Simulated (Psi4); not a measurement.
# CH4S (methanethiol) at MP2/cc-pVDZ (density fitting, density fitting for correlation, sweep point 6)

What is the vertical ionisation energy of CH4S (methanethiol) at MP2/cc-pVDZ (density fitting, density fitting for correlation, sweep point 6)? 

Program for the calculation: Psi4 1.11.

4 further runs of the same task are left out: 4 set aside as unsound or not needed.

## (1) Starting point

CH4S: 6 atoms, total charge 0, spin state singlet. As SMILES, `CS`. Geometry: relaxed at PBE0-D4/def2-TZVP.

Bond lengths: C1–S2 1.806 Å, C1–H3 1.089 Å, C1–H4 1.090 Å, C1–H5 1.089 Å, S2–H6 1.342 Å. Angles: C1–S2–H6 97.1°, S2–C1–H3 111.5°, S2–C1–H4 106.2°, S2–C1–H5 111.5°, H3–C1–H4 108.6°, H3–C1–H5 110.3°, H4–C1–H5 108.6°.

## (2) A single-point energy at MP2/cc-pVDZ (density fitting, density fitting for correlation, sweep point 6)

input.in reads:

```
memory 1600 mb

molecule mol {
  C     -0.27350006    -0.53386653    -0.70885517
  S      1.06769526     0.07927401     2.36918744
  H     -2.23671764     0.07626935    -0.81260113
  H     -0.20681163    -2.57635811    -0.96738860
  H      0.82966536     0.35247172    -2.20374191
  H      0.81964981     2.60224736     2.32339937
  units bohr
  symmetry c1
}

set {
  basis           cc-pVDZ
  puream          true
  scf_type        df
  num_frozen_docc 6
  d_convergence   1e-08
  e_convergence   1e-08
}

E = energy('mp2')
```

Started as:

```console
$ psi4 -i input.in -o input.out -n 1
```

input.out:

```text
[...]
  Running in c1 symmetry.
[...]
  Nuclear repulsion =   56.535149735400488
[...]
  Multiplicity = 1
[...]
  Nalpha       = 13
  Nbeta        = 13
[...]
    Number of basis functions: 52
[...]
   @DF-RHF iter   1:  -437.67997216048241   -3.72001e-01   4.62142e-03 DIIS/ADIIS
[...]
   @DF-RHF iter  11:  -437.72541351811412   -2.84217e-13   2.58173e-09 DIIS
[...]
    Orbital Energies [Eh]
    ---------------------
    Doubly Occupied:
       1A    -91.947180     2A    -11.262710     3A     -8.950251
       4A     -6.632385     5A     -6.630883     6A     -6.628488
       7A     -1.038692     8A     -0.864382     9A     -0.606241
      10A     -0.590137    11A     -0.525742    12A     -0.455417
      13A     -0.353159
[...]
  @DF-RHF Final Energy:  -437.72541351811412
   => Energetics <=
    Nuclear Repulsion Energy =             56.5351497354004877
    One-Electron Energy =                -715.5497933684896452
    Two-Electron Energy =                 221.2892301149749699
    Total Energy =                       -437.7254135181141237
[...]
 Multipole Moments:
 ------------------------------------------------------------------------------------
     Multipole            Electronic (a.u.)      Nuclear  (a.u.)        Total (a.u.)
 ------------------------------------------------------------------------------------
 L = 1.  Multiply by 2.5417464519 to convert [e a0] to [Debye]
 Dipole X            :          1.3629250           -1.6301966           -0.2672716
 Dipole Y            :         -0.1400065            0.3687492            0.2287427
 Dipole Z            :          2.9763945           -3.5201016           -0.5437071
 Magnitude           :                                                    0.6475915
[...]
```

It took 3.6 s on 1 thread of Intel Xeon at 2.70GHz, shared host; peak memory 0.25 GiB.

## (3) The doublet cation

ch4s.inp reads:

```
memory 1.6 GB

molecule {
  1 2
  C     -0.27350006    -0.53386653    -0.70885517
  S      1.06769526     0.07927401     2.36918744
  H     -2.23671764     0.07626935    -0.81260113
  H     -0.20681163    -2.57635811    -0.96738860
  H      0.82966536     0.35247172    -2.20374191
  H      0.81964981     2.60224736     2.32339937
  units bohr
  symmetry c1
}

set basis cc-pVDZ
set reference uhf
set puream true
set scf_type df
set num_frozen_docc 6
set d_convergence 1e-08
set e_convergence 1e-08
set maxiter 100

energy('mp2')
print_variables()
```

Started as:

```console
$ psi4 ch4s.inp ch4s.out -n 1
```

ch4s.out:

```text
[...]
  Running in c1 symmetry.
[...]
  Nuclear repulsion =   56.535149735400488
[...]
  Multiplicity = 2
[...]
  Nalpha       = 13
  Nbeta        = 12
[...]
    Number of basis functions: 52
[...]
   @DF-UHF iter   1:  -437.35250658944364   -4.45359e-02   5.21057e-03 DIIS/ADIIS
[...]
   @DF-UHF iter  15:  -437.41894789262136   -1.13687e-12   4.68754e-09 DIIS
[...]
   @S^2 Observed:                7.625985147E-01
[...]
    Orbital Energies [Eh]
    ---------------------
    Alpha Occupied:
       1A    -92.323056     2A    -11.507955     3A     -9.323934
       4A     -7.019626     5A     -7.001216     6A     -6.999058
       7A     -1.365628     8A     -1.153296     9A     -0.886061
      10A     -0.858484    11A     -0.796846    12A     -0.761109
      13A     -0.730663
    Alpha Virtual:
      14A     -0.091369    15A     -0.052105    16A      0.022829
      17A      0.049603    18A      0.051943    19A      0.234147
      20A      0.310866    21A      0.315020    22A      0.335929
      23A      0.381154    24A      0.399290    25A      0.425569
[...]
  @DF-UHF Final Energy:  -437.41894789262136
   => Energetics <=
    Nuclear Repulsion Energy =             56.5351497354004877
    One-Electron Energy =                -707.4360266845726528
    Two-Electron Energy =                 213.4819290565507970
    Total Energy =                       -437.4189478926213042
  UHF NO Occupations:
  HONO-2 :   11  A 1.9991268
  HONO-1 :   12  A 1.9952388
[...]
 Multipole Moments:
 ------------------------------------------------------------------------------------
     Multipole            Electronic (a.u.)      Nuclear  (a.u.)        Total (a.u.)
 ------------------------------------------------------------------------------------
 L = 1.  Multiply by 2.5417464519 to convert [e a0] to [Debye]
 Dipole X            :          1.4676861           -1.6301966           -0.1625105
 Dipole Y            :          0.0834313            0.3687492            0.4521805
 Dipole Z            :          3.2516754           -3.5201016           -0.2684262
 Magnitude           :                                                    0.5503903
[...]
```

Wall time 3.3 s (1 thread of Intel Xeon at 2.70GHz, shared host); peak memory 0.25 GiB.

## (4) Outcome

At MP2/cc-pVDZ (density fitting, density fitting for correlation, sweep point 6), 6 core orbitals frozen:

```
                                                                  quantity          value
                                                singlet CH4S: total energy  -438.01115 Eh
                         singlet CH4S: HOMO energy (Hartree–Fock orbitals)       -9.61 eV
                         singlet CH4S: LUMO energy (Hartree–Fock orbitals)        4.30 eV
                       singlet CH4S: HOMO–LUMO gap (Hartree–Fock orbitals)       13.91 eV
                 singlet CH4S: correlation energy (6 core orbitals frozen)     -285.7 mEh
                                              doublet cation: total energy  -437.67454 Eh
doublet cation: HOMO energy (Hartree–Fock orbitals) (highest over α and β)      -19.88 eV
 doublet cation: LUMO energy (Hartree–Fock orbitals) (lowest over α and β)       -7.15 eV
               doublet cation: correlation energy (6 core orbitals frozen)     -255.6 mEh
                         doublet cation: ⟨S²⟩ of the reference determinant          0.763
                        vertical ionisation energy (to the doublet cation)       9.160 eV
```

**Reading.** The vertical ionisation energy comes to 9.16 eV (211 kcal/mol).
